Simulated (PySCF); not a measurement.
# Structure from 2D NMR

Compound of formula C$_{3}$H$_{3}$NO. Correlations simulated from computed shifts and the bond graph:

HSQC (one-bond C–H):
```tsv
δH	δC
8.56	164.3
8.34	154.8
6.44	108.1
```

COSY cross peaks (H two or three bonds apart, from the bond graph; peaks can be absent where the dihedral angle is near 90°):
```tsv
δH	δH
8.56	6.44
8.34	6.44
```

HMBC (two and three bonds, from the bond graph):
```tsv
δH	δC
8.56	154.8, 108.1
8.34	164.3, 108.1
6.44	164.3, 154.8
```

How the numbers were obtained: PBE0-D3(BJ)/def2-TZVP structure, σ from GIAO-B97-2/pcSseg-2, in PySCF (gas phase, non-relativistic Hamiltonian, one conformer).

Scale: $^{1}$H (31.64 ppm), $^{13}$C (185.38 ppm) against TMS (reference shieldings calculated alike).

Exchangeable hydrogens are left out of these lists.

Assemble the structure.

## Answers

SMILES o1nccc1.

Structure with atom numbers: `[cH:1]1[cH:2][n:3][o:4][cH:5]1`; H(Xn) means a hydrogen on atom n.

- δC 164.3 is C5, an aromatic CH next to the ring oxygen (δH 8.56).
- δC 154.8 is C2, an aromatic CH next to a ring nitrogen (δH 8.34).
- δC 108.1 is C1, an aromatic CH (δH 6.44).
- COSY links 8.56–6.44, 8.34–6.44.

Shifts are as computed. Against solution values, carbons near 30 ppm lie about +3 ppm off and those near 130 ppm about +7 ppm. Of 1211 compounds with measured shifts, 218 miss one by over three times the rms of a fit or turn the order of signals round; such compounds aren't used in these exercises.

Timing: the B97-2/pcSseg-2 NMR shielding run behind this (8 atoms in its input) needed 13 s on one thread of Arm Neoverse V2, with a peak memory of 1 GiB. The host was shared with other jobs, which can slow a run.
